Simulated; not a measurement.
Input file for the program: U-PBE/cc-pV(T+d)Z on H2S (SMILES S), a point of a bond scan (R = 1.208 Å). Files ending in .json are basis or fitting sets from the Basis Set Exchange.

Input:
```yaml
crystal:
  periodic: [false, false, false]
  atoms:
    - {symbol: S, position_ang: [-0.00036763, 0.10310938, 0.00000000]}
    - {symbol: H, position_ang: [-0.87061427, -0.73519004, 0.00000000]}
    - {symbol: H, position_ang: [0.87583459, -0.72896322, 0.00000000]}
basis:
  gaussian:
    orbitals: cc-pV_T+d_Z.json
hamiltonian:
  xc: {name: PBE}
magnetization: {spin_polarized: true, initial_magnetization: 0}
```

Give the final energy of this run.

-399.2092 hartree.
